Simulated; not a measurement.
Isolated molecules relaxed with PBE0-D4/def2-TZVP; ΔE leaves out vibrations. CCSD(T)/CBS is the MP2 limit (def2-TZVPP, def2-QZVPP) plus CCSD(T) − MP2 in def2-TZVPP, frozen cores. This one scheme is used for every species. DFT in def2-TZVPP.

Reaction (isomerisation): `N#CC1CC1` → pyrrole

| level | ΔE (kcal/mol) | difference from CCSD(T)/CBS |
| --- | --- | --- |
| PBE-D4 | -24.7 | -4.5 |
| revPBE-D4 | -23.6 | -3.4 |
| PBE0-D4 | -24.8 | -4.6 |
| r2SCAN0-D4 | -24.0 | -3.8 |
| CAM-B3LYP-D4 | -22.5 | -2.3 |
| ωB97X-V | -19.6 | 0.6 |
| B2PLYP | -19.8 | 0.4 |
| revPBE | -20.4 | -0.2 |
| BLYP | -20.0 | 0.2 |
| r2SCANh | -23.7 | -3.5 |
| r2SCAN0 | -23.8 | -3.6 |
| RPA@PBE/def2-TZVPP | -15.0 | 5.2 |
| HF/def2-SVP | -14.9 | 5.3 |
| CCSD(T)/def2-SVP | -16.9 | 3.3 |
| HF/def2-TZVPP | -12.7 | 7.5 |
| CCSD/def2-TZVPP | -16.0 | 4.2 |
| CCSD(T)/CBS | -20.2 | 0 |

Largest T1 diagnostic among the species: 0.011.

From BLYP to BHLYP (50 % exact exchange), in def2-TZVPP and without D4, ΔE moves by −0.9 kcal/mol. Leaving LDA and LC-ωPBE aside and taking each functional with its dispersion term where it has one, the values, not all of them listed here, spread over 5.4 kcal/mol, from HSE06-D4 to ωB97X-V. LDA lies −10.7 kcal/mol from PBE without D4.

CCSD(T)/CBS has its own doubt, a few kJ/mol and more with outer-core shells, so smaller differences from it don't rank the levels.

Wall times of runs on species here (10 atoms): revPBE-D4/def2-TZVPP single point (2 runs), 1.1 to 1.6 s each; PBE0-D4/def2-TZVP vibrational analysis (2 runs), 76 s to 1.7 min each. They ran on 2 to 4 threads of Arm Neoverse V2 (where recorded). Some hosts were shared, so the times are rough. The program was a development build.
